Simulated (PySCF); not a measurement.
# Telling isomers of C5H8O apart by NMR

- shieldings: GIAO PBE0/pcSseg-1
- geometry: GFN2-xTB
- code: PySCF 2.14.0 with density-fitted response routines
- no relativistic terms, single conformer, no solvent, averaged over atoms made equivalent by symmetry, fast rotation or ring inversion

Chemical shifts δ = σref − σ; 1H and 13C against TMS, all at this level. Where no couplings were computed, multiplicities follow the n + 1 count of equivalent neighbours, and m marks all less simple cases (inequivalent or close neighbours, rings, F or P nearby). Shifts are as computed. Against solution values, carbons near 30 ppm lie about +3 ppm off and those near 130 ppm about +5 ppm. Of 1211 compounds with measured shifts, 218 miss one by over three times the rms of a fit or turn the order of signals round; such compounds aren't used in these exercises. OH and NH positions are gas-phase values without hydrogen bonding to other molecules.

(1) Tabulate the signals of `CC/C=C\C=O`, `C=C/C=C\CO` and their relative energies.

(2) What is the quickest way to tell CC/C=C\C=O from C=C/C=C\CO?

Answers

(1) 
```tsv
SMILES	carbon types	δC	δH	E rel. (kcal/mol)
CC/C=C\C=O	3×CH 1×CH2 1×CH3	195.1, 168.5, 130.7, 31.7, 16.0	10.11 (d, 1H), 6.73 (m, 1H), 6.37 (m, 1H), 2.99 (m, 2H), 1.18 (t, 3H)	0.0
C=C/C=C\CO	3×CH 2×CH2	144.8, 139.8, 135.5, 125.7, 65.8	6.57 (m, 1H), 6.12 (m, 1H), 5.81 (m, 1H), 5.48 (m, 1H), 5.46 (m, 1H), 4.88 (d, 2H), 0.32 (br s, 1H)	16.4
```

Energies are electronic energies at PBE0/pcSseg-1 on these geometries, without zero-point or thermal terms, each for the one conformer computed, which needn't be the lowest.

(2) Both give the same number of carbon signals, but DEPT or the intensities differ. The first has a methyl carbon (CH3) at 16.0 ppm, the second a terminal =CH2 carbon at 125.7 ppm. Their most deshielded carbons lie at 195.1 and 144.8 ppm. In the proton spectra the most deshielded non-exchanging signals are 10.11 (d, 1H) and 6.57 (m, 1H).

Run times: two timed runs behind this (PBE0/pcSseg-1 NMR shielding; inputs of 14 atoms) needed 12 s of wall time each, on one thread of AMD EPYC 7R43 (where recorded). Some hosts were shared with other jobs, which can slow a run.
